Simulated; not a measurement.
`C[CH2][AlH2]`. The species carries charge 0 and has multiplicity 1.

Z-matrix (Å, degrees):
```
C
C 1 1.528
H 1 1.093 2 111.7
H 1 1.094 2 112.2 3 120.4
H 1 1.093 2 111.7 3 -119.2
Al 2 1.958 1 116.9 3 59.6
H 2 1.099 1 110.4 3 -177.4
H 2 1.099 1 110.4 3 -63.2
H 6 1.592 2 121.0 1 -0.5
H 6 1.592 2 119.8 1 179.5
```

(1) List the harmonic frequencies (cm⁻¹, unscaled) at PBE0-D4/def2-TZVP. (Best estimate.)

(2) Is this a minimum?

(3) Give the ideal-gas thermochemistry at 298.15 K and 1 bar (rigid rotor, harmonic oscillator; point group Cs, symmetry number 1).

(4) And at 400, 500, 600, 800 and 1000 K?

Answers

(1) The program gave: 69, 189, 189, 450, 495, 611, 666, 791, 925, 963, 1043, 1222, 1249, 1409, 1431, 1489, 1501, 1901, 1906, 3010, 3036, 3042, 3098, 3108.

(2) Yes, all 24 modes are real.

(3) Zero-point energy 202.1 kJ/mol; H(298) − E = 219.9 kJ/mol; entropy 307.9 J/(mol·K), of which translation 159.5, rotation 100.1, vibration 48.4; G(298) − E = 128.1 kJ/mol. Modes under 100 cm⁻¹ are hindered rotations or soft bends, so the harmonic entropy is rough.

(4) 
```csv
T (K),H − E (kJ/mol),S (J/mol/K),G − E (kJ/mol)
400,229.7,336.1,95.2
500,241.1,361.5,60.3
600,253.9,384.9,23.0
800,283.4,427.1,-58.3
1000,316.6,464.1,-147.5
```

Wall-clock times of runs on this molecule (10 atoms): PBE0-D4/def2-TZVP relaxation, 44 s; PBE0-D4/def2-TZVP vibrational analysis, 58 s. They ran on 2 threads (processor not recorded). The program was a development build.
